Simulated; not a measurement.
Program: an electronic-structure code. Geometries: PBE0-D4/def2-TZVP. ΔE: electronic, gas phase. CCSD(T)/CBS adds triple-zeta CCSD(T) − MP2 to the extrapolated MP2 energy (def2 sets, frozen cores). This one scheme is used for every species. One conformer a species, not always the lowest.

Reaction (formal loss of a carbene): `CCOC(F)F` → `F[C]F` + `CCO`

```tsv
level	ΔE (kJ/mol)
HF/def2-QZVPP	242.7
MP2/CBS(def2)	280.7
```

Question: What does CCSD(T)/CBS give? (Estimate.)

Answer: Computed: +262.3 kJ/mol. The listed levels differ from it by -19.6, 18.4 kJ/mol.

Largest T1 diagnostic among the species: 0.017.

Leaving LDA and LC-ωPBE aside and taking each functional with its dispersion term where it has one, the values, not all of them listed here, spread over 43.5 kJ/mol, from BLYP-D4 to r2SCAN0-D4. LDA lies +59.5 kJ/mol from PBE without D4. From r2SCAN to r2SCAN0 (25 % exact exchange), in def2-TZVPP and without D4, ΔE moves by +8.5 kJ/mol.

CCSD(T)/CBS has its own doubt, a few kJ/mol and more with outer-core shells, so smaller differences from it don't rank the levels.

Wall-clock times of runs on species here (3 to 12 atoms): BLYP-D4/def2-TZVPP single point (3 runs), 0.61 to 2.2 s each; PBE0-D4/def2-TZVP vibrational analysis (3 runs), 4.8 s to 3.2 min each. They ran on 2 to 4 threads of AMD EPYC 7R13 (where recorded). Some hosts were shared with other jobs. The program was a development build.
